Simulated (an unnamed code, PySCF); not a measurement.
System: sum formula BN₂H₅ (charge 0, singlet). SMILES: NBN
Coordinates optimised at B3LYP-D3(BJ)/def2-TZVP (unnamed code):
```xyz
8

B     -0.0373    -0.2294     0.4415
N     -1.2201     0.2041    -0.1962
N      1.2464    -0.0420    -0.1157
H     -0.1267    -0.7790     1.4993
H     -1.2476     0.6744    -1.0851
H     -2.1264     0.0644     0.2112
H      1.4236     0.4079    -0.9979
H      2.0791    -0.3552     0.3484
```


Quantity: enthalpy of formation at 298 K (from the atomisation energy, B3LYP-D3(BJ)/def2-TZVP harmonic zero-point and thermal terms from the unnamed code, and the atoms' enthalpies of formation in the G2/97 table, which holds older values for B and Si; no spin-orbit terms, and no core term in the frozen-core levels), in kJ/mol. Cores are frozen in the correlated levels unless marked. Open shells are spin-unrestricted. No spin-orbit coupling. No relativistic terms. The coupled-cluster limit lacks core correlation, which all-electron functionals hold. CBS(X,Y): correlation extrapolated as X^-3; Hartree-Fock from the larger set.

| level | program | enthalpy of formation at 298 K (kJ/mol) |
|---|---|---|
| HF/STO-3G | unnamed code | 350.9 |
| SVWN5/def2-TZVPD | unnamed code | -626.8 |
| BP86-D4/def2-TZVPD | PySCF + dftd4 | -320.3 |
| TPSS-D4/def2-TZVPD | PySCF + dftd4 | -230.8 |
| B3LYP/def2-TZVPD | unnamed code | -225.2 |
| PBE0-D3(BJ)/def2-TZVPD | unnamed code + dftd3 | -213.1 |
| BHLYP-D3(BJ)/def2-TZVPD | unnamed code + dftd3 | -147.9 |
| B2GP-PLYP/def2-TZVPD | unnamed code | -171.3 |
| RPA@PBE/cc-pVTZ | unnamed code | -31.6 |
| MP2/cc-pVDZ | unnamed code | 42.3 |
| CCSD/CBS(cc-pVTZ,cc-pVQZ) | unnamed code | -153.7 |
| CCSD(T)/STO-3G | unnamed code | 5.7 |
| CCSD(T)/cc-pVQZ | unnamed code | -164.6 |
| CCSD(T) with core electrons/cc-pwCVTZ | unnamed code | -127.1 |
| CCSD(T)/CBS(cc-pVTZ,cc-pVQZ) | unnamed code | -197.7 |
